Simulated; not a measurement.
Consider the isomerisation: `OC1=CC=N1` → `CC(=O)C#N`.

Computed with an electronic-structure code on PBE0-D4/def2-TZVP structures; ΔE is electronic, products minus reactants. CBS: MP2 limit from def2 TZ/QZ plus the TZ coupled-cluster correction, frozen cores. This one scheme is used for every species. DFT in def2-TZVPP. Each species was taken in one conformer, which may not be the lowest.

CCSD(T)/CBS gives -2.68 eV.

**Question.** Another level gave -2.49 eV. Which?
A. r2SCANh-D4/def2-TZVPP
B. PBE0-D4/def2-TZVPP
C. LDA (SPW92)/def2-TZVPP
D. BLYP/def2-TZVPP

**Answer.** B. PBE0-D4 -2.49, r2SCANh-D4 -2.63, BLYP -2.85, LDA (SPW92) -2.09 eV.

Largest T1 diagnostic among the species: 0.025, so the coupled-cluster value is less sure than usual.

At CCSD(T), def2-SVP lies −0.32 eV from the extrapolated value and def2-TZVPP −0.10 eV. From r2SCAN to r2SCAN0 (25 % exact exchange), in def2-TZVPP and without D4, ΔE moves by +0.05 eV.

CCSD(T)/CBS has its own doubt, a few kJ/mol and more with outer-core shells, so smaller differences from it don't rank the levels.

Wall-clock times of runs on species here: PBE0-D4/def2-TZVP vibrational analysis (2 runs), 73 s to 1.9 min each. They ran on 2 threads of AMD EPYC 7R13 or Arm Neoverse V1, plus one NVIDIA H100 GPU for one of the runs. Shared hosts and GPUs; development build.
